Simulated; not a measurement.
Input file:

```yaml
crystal:
  periodic: [false, false, false]
  atoms:
    - {symbol: As, position_ang: [0.000000, -0.033912, -0.005904]}
    - {symbol: H, position_ang: [0.000000, 1.038787, -1.096803]}
    - {symbol: H, position_ang: [0.000000, 1.481935, 1.535670]}
basis:
  gaussian: {orbitals: def2-mTZVP}
total_charge: 1
magnetization: {spin_polarized: false}
hamiltonian: {xc: {name: PBE0}}
correlation: {method: ccsdt_q, electrons: outside_noble_gas}
scf: {lower_state_search: off}
```

```sh
$ dft run in.yaml --threads 1 --pin off --events-out ev --progress --plain --max-ram 2393MiB
```

Output:

```
these checks for a lower state are left out or cut short: stability, starts, cluster_reference, orbital_swaps, neighbouring_geometries, increment
614 factors; integrals over basis functions are off by at most 2.0e-7 eV
mean field evaluation 1: about -60853.8325 eV, gradient 8.2e0 eV
mean field evaluation 2: about -60853.8308 eV, gradient 8.2e0 eV
mean field evaluation 4: about -60854.0684 eV, gradient 2.5e0 eV
mean field evaluation 8: about -60854.0875 eV, gradient 1.8e-2 eV
mean field -60854.08748511 eV, -2236.3464666957 hartree, gradient 3.9e-6 eV, S^2 0.000000; 0 other end points of the search recorded, 0 dependent functions left out
14 core orbitals not correlated: weight in the atoms' cores, before any rotation towards them, 1.000 or more for the frozen orbitals, at most 0.000 for the correlated occupied ones
reference -60815.30007361 eV, -2234.9210556144 hartree; 3, 3 occupied and 25, 25 virtual orbitals, 614 factors
second order -2.65035858 eV of doubles, -0.13970241 eV of singles
cycle   1  -3.26417838 eV  change   -4.8e-1 eV  update   8.1e-2
cycle   2  -3.67260595 eV  change   -4.1e-1 eV  update   4.2e-2
cycle   3  -3.71671035 eV  change   -4.4e-2 eV  update   1.3e-2
cycle   4  -3.71994431 eV  change   -3.2e-3 eV  update   4.8e-3
cycle   5  -3.72151015 eV  change   -1.6e-3 eV  update   1.6e-3
cycle   6  -3.72047413 eV  change    1.0e-3 eV  update   6.0e-4
cycle   7  -3.72074413 eV  change   -2.7e-4 eV  update   2.8e-4
cycle   8  -3.72100488 eV  change   -2.6e-4 eV  update   1.2e-4
cycle   9  -3.72084474 eV  change    1.6e-4 eV  update   7.0e-5
cycle  10  -3.72084692 eV  change   -2.2e-6 eV  update   3.2e-5
cycle  11  -3.72086309 eV  change   -1.6e-5 eV  update   1.4e-5
cycle  12  -3.72086285 eV  change    2.3e-7 eV  update   5.2e-6
cycle  13  -3.72085751 eV  change    5.3e-6 eV  update   2.2e-6
cycle  14  -3.72085487 eV  change    2.6e-6 eV  update   7.6e-7
cycle  15  -3.72085551 eV  change   -6.4e-7 eV  update   2.8e-7
cycle  16  -3.72085589 eV  change   -3.8e-7 eV  update   1.3e-7
perturbative correction -0.00423413 eV, -0.0001556015 hartree
Total energy: -60819.02516364 eV, -2235.0579501478 hartree
Checks for a lower state left out: stability, starts, cluster_reference, orbital_swaps, neighbouring_geometries, increment
```

Ran on 1 thread of Arm Neoverse V1, shared host: 1.5 s wall, 0.16 GiB peak host memory.
